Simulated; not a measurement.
Pulling on the O1–H2 bond in H2O (SMILES O) (multiplicity 1 held, fragments rigid). Energies count from the point at 0.963 Å.
Geometry at that point (charge 0, multiplicity 1):
```xyz
3

O     -0.0006     0.1169     0.0000
H     -0.7628    -0.4711     0.0000
H      0.7672    -0.4639     0.0000
```

U- levels take the lowest unrestricted solution at each point, which mixes spins at long bonds.

Frozen-core correlation.

Run with an electronic-structure code. Values without a source in brackets are computed.

Question: Predict the energy at R = 3.081 Å from U-SCS-MP2/cc-pVTZ.

Answer: 123.9 kcal/mol

Doubts at one or more of the structures used: a spin-contaminated determinant (U-SCS-MP2/cc-pVTZ).
